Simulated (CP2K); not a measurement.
# PM6 run of SiH2O2 (SMILES O[Si]O)

What is the energy change on altering one bond length of SiH2O2 at PM6? 

The results are computed with CP2K 2026.2.

1 further run of the same task is left out (set aside as unsound or not needed).

## (1) The molecule

SiH2O2 has 5 atoms, charge 0, and is taken as a singlet. SMILES: `O[Si]O`. The coordinates come from a PBE0-D4/def2-TZVP relaxation. This is one conformer, not always the lowest.

Bond lengths: O1–Si2 1.642 Å, Si2–O3 1.663 Å, O1–H4 0.964 Å, O3–H5 0.960 Å. Angles: O1–Si2–O3 99.4°, Si2–O1–H4 117.5°, Si2–O3–H5 116.1°.

## (2) The energy at PM6

Input file molecule.inp:

```
&GLOBAL
 PROJECT molecule
 RUN_TYPE ENERGY
 PRINT_LEVEL MEDIUM
&END GLOBAL
&FORCE_EVAL
 METHOD Quickstep
 &DFT
  CHARGE 0
  MULTIPLICITY 1
  &QS
   METHOD PM6
   EPS_DEFAULT 1.0E-10
   &SE
    &COULOMB
     CUTOFF [angstrom] 50
     RC_RANGE [angstrom] 0
    &END COULOMB
    &EXCHANGE
     CUTOFF [angstrom] 50
     RC_RANGE [angstrom] 0
    &END EXCHANGE
   &END SE
  &END QS
  &POISSON
   PERIODIC NONE
   POISSON_SOLVER ANALYTIC
  &END POISSON
  &SCF
   SCF_GUESS ATOMIC
   EPS_SCF 1.0E-06
   MAX_SCF 150
   &DIAGONALIZATION
    ALGORITHM STANDARD
   &END DIAGONALIZATION
   &MIXING
    METHOD DIRECT_P_MIXING
    ALPHA 0.4
   &END MIXING
  &END SCF
  &PRINT
   &MOMENTS
    PERIODIC F
    REFERENCE COM
    MAX_MOMENT 1
   &END MOMENTS
   &MO ON
    ENERGIES T
    OCCUPATION_NUMBERS T
    NDIGITS 6
    &EACH
     QS_SCF 0
    &END EACH
    ADD_LAST NUMERIC
   &END MO
   &HIRSHFELD OFF
   &END HIRSHFELD
  &END PRINT
 &END DFT
 &SUBSYS
  &CELL
   ABC [angstrom] 11.3 9.4 9.4
   PERIODIC NONE
  &END CELL
  &COORD
   O      3.977850     4.665600     4.559200
   Si     5.209050     3.979900     5.401900
   O      6.457050     4.958700     4.902800
   H      4.189150     5.420100     3.998100
   H      7.322150     4.758100     5.267600
  &END COORD
 &END SUBSYS
&END FORCE_EVAL
```

Started as:

```
OMP_NUM_THREADS=1 cp2k.psmp molecule.inp > molecule.out
```

The log of the run:

```text
CP2K| version string:                                       CP2K version 2026.2
[...]
 GLOBAL| Method name                                                        CP2K
[...]
 GLOBAL| Run type                                                         ENERGY
[...]
                             - Atoms:                                          5
[...]
                             - Spherical basis functions:                     19
[...]
 Number of electrons:                                                         18
[...]
     1 P_Mix/Diag. 0.40E+00    0.0     0.93141617       -21.4162342100 -2.14E+01
[...]
    17 DIIS/Diag.  0.74E-07    0.0     0.00000022       -25.1166303070 -6.36E-13
  *** SCF run converged in    17 steps ***
  Core-core repulsion energy [eV]:                            695.68106893268168
  Core Hamiltonian energy [eV]:                             -1163.64477270363363
  Two-electron integral energy [eV]:                         -430.98912939115178
  Electronic energy [eV]:                                   -1379.13933739920958
  Total energy [eV]:                                         -683.45826846652790
  Atomic reference energy [eV]:                               679.56101210578504
  Heat of formation [kcal/mol]:                               -89.87287384069364
[...]
 SE_DIPOLE| Moment [Debye]         -1.86947106       0.31646426      -0.69262669
 SE_DIPOLE| Derivative [a.u.]       0.00000000       0.00000000       0.00000000
 ENERGY| Total FORCE_EVAL ( QS ) energy [hartree]            -25.116630306982930
[...]
```

Run time: 0.28 s. Hardware: 1 thread of Arm Neoverse V1, shared host.

## (3) The distorted shape

Input file calc.inp:

```
&FORCE_EVAL
   METHOD Quickstep
   &DFT
      ! Quickstep
      &QS
         METHOD PM6
         EPS_DEFAULT 1.0E-10
         &SE
            &COULOMB
               CUTOFF [angstrom] 50
               RC_RANGE [angstrom] 0
            &END
            &EXCHANGE
               CUTOFF [angstrom] 50
               RC_RANGE [angstrom] 0
            &END
         &END
      &END
      ! cluster boundary conditions
      &POISSON
         PERIODIC NONE
         POISSON_SOLVER ANALYTIC
      &END
      &SCF
         SCF_GUESS ATOMIC
         EPS_SCF 1.0E-06
         MAX_SCF 150
         &DIAGONALIZATION
            ALGORITHM STANDARD
         &END
         &MIXING
            METHOD DIRECT_P_MIXING
            ALPHA 0.4
         &END
      &END
      &PRINT
         &MOMENTS
            PERIODIC F
            REFERENCE COM
            MAX_MOMENT 1
         &END
         &MO ON
            ENERGIES T
            OCCUPATION_NUMBERS T
            NDIGITS 6
            &EACH
               QS_SCF 0
            &END
            ADD_LAST NUMERIC
         &END
         &HIRSHFELD OFF
         &END
      &END
   &END
   &SUBSYS
      ! box in angstrom
      &CELL
         ABC 11.8 9.4 9.5
         PERIODIC NONE
      &END
      &COORD
         O      4.011572     4.665600     4.585148
         Si     5.242772     3.979900     5.427848
         O      6.490772     4.958700     4.928748
         H      4.222872     5.420100     4.024048
         H      7.788428     4.657798     5.475952
      &END
   &END
&END

&GLOBAL
   PROJECT_NAME calc
   RUN_TYPE ENERGY
   PRINT_LEVEL MEDIUM
&END
```

Started as:

```
OMP_NUM_THREADS=1 cp2k.psmp -i calc.inp -o calc.out
```

The log of the run:

```text
CP2K| version string:                                       CP2K version 2026.2
[...]
 GLOBAL| Method name                                                        CP2K
[...]
 GLOBAL| Run type                                                         ENERGY
[...]
                             - Atoms:                                          5
[...]
                             - Spherical basis functions:                     19
[...]
 Number of electrons:                                                         18
[...]
     1 P_Mix/Diag. 0.40E+00    0.0     0.93323879       -21.6350439084 -2.16E+01
[...]
    17 DIIS/Diag.  0.27E-06    0.0     0.00000069       -25.0485125772 -5.78E-12
  *** SCF run converged in    17 steps ***
  Core-core repulsion energy [eV]:                            673.84814803103279
  Core Hamiltonian energy [eV]:                             -1161.47992598654287
  Two-electron integral energy [eV]:                         -387.94582563499932
  Electronic energy [eV]:                                   -1355.45283880404259
  Total energy [eV]:                                         -681.60469077300968
  Atomic reference energy [eV]:                               679.56101210578504
  Heat of formation [kcal/mol]:                               -47.12835339253487
[...]
 SE_DIPOLE| Moment [Debye]         -3.33355276       0.33819934      -1.05309799
 SE_DIPOLE| Derivative [a.u.]       0.00000000       0.00000000       0.00000000
 ENERGY| Total FORCE_EVAL ( QS ) energy [hartree]            -25.048512577164804
[...]
```

It took 0.28 s on 1 thread of Arm Neoverse V1, shared host.

## (4) What came out

Level: PM6.

| quantity | value |
| --- | --- |
| first shape: total energy | -25.11663 Eh |
| first shape: dipole moment | 2.02 D |
| first shape: HOMO energy | -8.28 eV |
| first shape: heat of formation | -89.9 kcal/mol |
| distorted shape: total energy | -25.04851 Eh |
| distorted shape: dipole moment | 3.51 D |
| distorted shape: HOMO energy | -7.97 eV |
| distorted shape: heat of formation | -47.1 kcal/mol |
| energy change with the O3–H5 bond stretched from 0.960 to 1.440 Å | 1.854 eV |

**Reading.** One bond (distorted shape) is far stretched, which a spin-restricted single reference describes badly. With the O3–H5 bond stretched from 0.960 to 1.440 Å the energy rises by 1.85 eV (179 kJ/mol). The first shape isn't relaxed at this level, so the change isn't measured from a minimum. A restricted reference can't describe the breaking bond well at this length.
